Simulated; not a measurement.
A run for the program: R-BHLYP/def2-TZVPP on N2, 2S+1 = 1, a spin state set in the input, which need not be the lowest, a point of a bond scan (R = 1.094 Å).

Input:
```yaml
crystal:
  periodic: [false, false, false]
  atoms:
    - {symbol: N, position_ang: [0.00000000, 0.00000000, 0.00000000]}
    - {symbol: N, position_ang: [0.00000000, 0.00000000, 1.09383800]}
basis:
  gaussian:
    orbitals: def2-TZVPP
    pivot_positions_ang: [[0.00000000, 0.00000000, 0.00000000], [0.00000000, 0.00000000, 1.09383800]]
hamiltonian:
  xc: {name: BHLYP}
output: {forces: true, orbitals: {seedname: ./end}}
```

The head of its log:

```
WARN dft: RAYON_NUM_THREADS=1 ignored (pool sized by the plan → 1); use --threads N
Functional definition: BHLYP
integrals: 0.01 GiB planned
338 factors; their error is unknown
mean field: 0.10 GiB planned
mean field evaluation 1: about -2979.3909 eV, gradient 1.7e1 eV
mean field evaluation 2: about -2979.8025 eV, gradient 8.4e0 eV
```

### Question
Predict the final total energy.

### Answer
-109.5118 hartree.
